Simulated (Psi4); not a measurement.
# P2H2 (SMILES [H]/P=P/[H]) at r2SCAN/aug-cc-pVTZ (sweep point 9)

Aim: the vertical ionisation energy of P2H2 at r2SCAN/aug-cc-pVTZ (sweep point 9), from 2 runs. The job is set up through a Python script.

The calculation is run with Psi4 1.11.

## (1) Starting point

P2H2: 4 atoms, total charge 0, spin state singlet. As SMILES, `[H]/P=P/[H]`. The coordinates come from a GFN2-xTB relaxation.

Bond lengths: P1–P2 2.016 Å, P1–H3 1.403 Å, P2–H4 1.403 Å. Angles: P1–P2–H4 94.8°, P2–P1–H3 94.8°.

## (2) A single-point energy at r2SCAN/aug-cc-pVTZ (sweep point 9)

job.py reads:

```python
import psi4

psi4.set_memory(1600000000)
psi4.set_num_threads(1)
psi4.core.set_output_file('psi4.out', False)

mol = psi4.geometry("""
0 1
P     -0.024370    -1.003630     0.088350
P      0.024420     1.003540    -0.088260
H      1.037260    -1.067570     1.003320
H     -1.037310     1.067660    -1.003410
symmetry c1
""")

psi4.set_options(dict(basis='aug-cc-pVTZ', puream=True, scf_type='pk', dft_radial_points=99, dft_spherical_points=590))

result = psi4.energy('R2SCAN')
print(f'R2SCAN energy: {result:.10f} Eh')
```

Launch:

```sh
$ python job.py
```

psi4.out:

```text
[...]
  Running in c1 symmetry.
[...]
  Nuclear repulsion =   76.759456495580409
[...]
  Multiplicity = 1
[...]
  Nalpha       = 16
  Nbeta        = 16
[...]
    Number of basis functions: 146
[...]
   @RKS iter   1:  -683.76515869507966   -1.93687e-01   2.98804e-03 DIIS/ADIIS
[...]
   @RKS iter   8:  -683.85420328232215   -9.18341e-08   1.51406e-07 DIIS
[...]
    Orbital Energies [Eh]
    ---------------------
    Doubly Occupied:
       1A    -76.793911     2A    -76.793898     3A     -6.490169
       4A     -6.489966     5A     -4.635948     6A     -4.635851
       7A     -4.633448     8A     -4.633025     9A     -4.630577
      10A     -4.629985    11A     -0.661392    12A     -0.519000
      13A     -0.340458    14A     -0.338599    15A     -0.264935
      16A     -0.241158
[...]
  @RKS Final Energy:  -683.85420328232215
   => Energetics <=
    Nuclear Repulsion Energy =             76.7594564955804088
    One-Electron Energy =               -1097.8164244024599157
    Two-Electron Energy =                 384.3314632056086566
    DFT Exchange-Correlation Energy =     -47.1286985810512817
    Empirical Dispersion Energy =           0.0000000000000000
    VV10 Nonlocal Energy =                  0.0000000000000000
    Total Energy =                       -683.8542032823221462
[...]
 Multipole Moments:
 ------------------------------------------------------------------------------------
     Multipole            Electronic (a.u.)      Nuclear  (a.u.)        Total (a.u.)
 ------------------------------------------------------------------------------------
 L = 1.  Multiply by 2.5417464519 to convert [e a0] to [Debye]
 Dipole X            :          0.0001515           -0.0000937            0.0000578
 Dipole Y            :         -0.0001965            0.0001686           -0.0000278
 Dipole Z            :          0.0002215           -0.0001686            0.0000529
 Magnitude           :                                                    0.0000832
[...]
```

The script printed:

```text
R2SCAN energy: -683.8542032823 Eh
```

It took 27 s on 1 thread of Intel Xeon 6975P-C (Granite Rapids), shared host; peak memory 1.4 GiB.

## (3) The doublet cation, same level

run.py reads:

```python
import psi4

psi4.set_memory(1600000000)
psi4.set_num_threads(1)
psi4.set_output_file('output.dat', False)

molecule = psi4.geometry("""
1 2
P     -0.024370    -1.003630     0.088350
P      0.024420     1.003540    -0.088260
H      1.037260    -1.067570     1.003320
H     -1.037310     1.067660    -1.003410
symmetry c1
""")

psi4.set_options({
    'basis': 'aug-cc-pVTZ',
    'reference': 'uks',
    'puream': True,
    'scf_type': 'pk',
    'dft_radial_points': 99,
    'dft_spherical_points': 590,
    'maxiter': 150,
})

energy_value = psi4.energy("r2scan", molecule=molecule)
print(f'r2scan energy: {energy_value:.10f} Eh')
```

Launch:

```sh
$ python run.py
```

output.dat:

```text
[...]
  Running in c1 symmetry.
[...]
  Nuclear repulsion =   76.759456495580409
[...]
  Multiplicity = 2
[...]
  Nalpha       = 16
  Nbeta        = 15
[...]
    Number of basis functions: 146
[...]
   @UKS iter   1:  -683.45791093581965    1.13561e-01   2.28380e-03 DIIS/ADIIS
[...]
   @UKS iter   9:  -683.50131275181934   -2.91598e-08   3.01287e-07 DIIS
[...]
   @S^2 Observed:                7.627064900E-01
[...]
    Orbital Energies [Eh]
    ---------------------
    Alpha Occupied:
       1A    -77.082500     2A    -77.082484     3A     -6.774883
       4A     -6.774685     5A     -4.921870     6A     -4.921021
       7A     -4.919394     8A     -4.919299     9A     -4.915965
      10A     -4.915806    11A     -0.926324    12A     -0.783612
      13A     -0.610521    14A     -0.591545    15A     -0.526223
      16A     -0.510726
    Alpha Virtual:
      17A     -0.385433    18A     -0.243776    19A     -0.225680
      20A     -0.183377    21A     -0.136902    22A     -0.120786
      23A     -0.093683    24A     -0.092049    25A     -0.083934
[...]
  @UKS Final Energy:  -683.50131275181934
   => Energetics <=
    Nuclear Repulsion Energy =             76.7594564955804088
    One-Electron Energy =               -1089.0535475164547279
    Two-Electron Energy =                 375.6269614559105321
    DFT Exchange-Correlation Energy =     -46.8341831868555332
    Empirical Dispersion Energy =           0.0000000000000000
    VV10 Nonlocal Energy =                  0.0000000000000000
    Total Energy =                       -683.5013127518193414
[...]
 Multipole Moments:
 ------------------------------------------------------------------------------------
     Multipole            Electronic (a.u.)      Nuclear  (a.u.)        Total (a.u.)
 ------------------------------------------------------------------------------------
 L = 1.  Multiply by 2.5417464519 to convert [e a0] to [Debye]
 Dipole X            :          0.0000700           -0.0000937           -0.0000237
 Dipole Y            :         -0.0000887            0.0001686            0.0000800
 Dipole Z            :          0.0000889           -0.0001686           -0.0000798
 Magnitude           :                                                    0.0001154
[...]
```

Standard output:

```text
r2scan energy: -683.5013127518 Eh
```

Wall time 41 s (1 thread of Intel Xeon 6975P-C (Granite Rapids), shared host); peak memory 1.4 GiB.

## (4) What came out

Level: r2SCAN/aug-cc-pVTZ (sweep point 9).

| quantity | value |
| --- | --- |
| singlet P2H2: total energy | -683.85420 Eh |
| singlet P2H2: dipole moment | 0.00 D |
| singlet P2H2: HOMO energy | -6.56 eV |
| singlet P2H2: LUMO energy | -3.69 eV |
| singlet P2H2: HOMO–LUMO gap | 2.88 eV |
| doublet cation: total energy | -683.50131 Eh |
| doublet cation: HOMO energy (highest over α and β) | -13.77 eV |
| doublet cation: LUMO energy (lowest over α and β) | -12.58 eV |
| doublet cation: ⟨S²⟩ | 0.763 |
| vertical ionisation energy (to the doublet cation) | 9.603 eV |

Removing an electron at fixed nuclei costs 9.60 eV (927 kJ/mol). The negative HOMO energy of the first species, 6.56 eV, lies 3.04 eV below that difference.
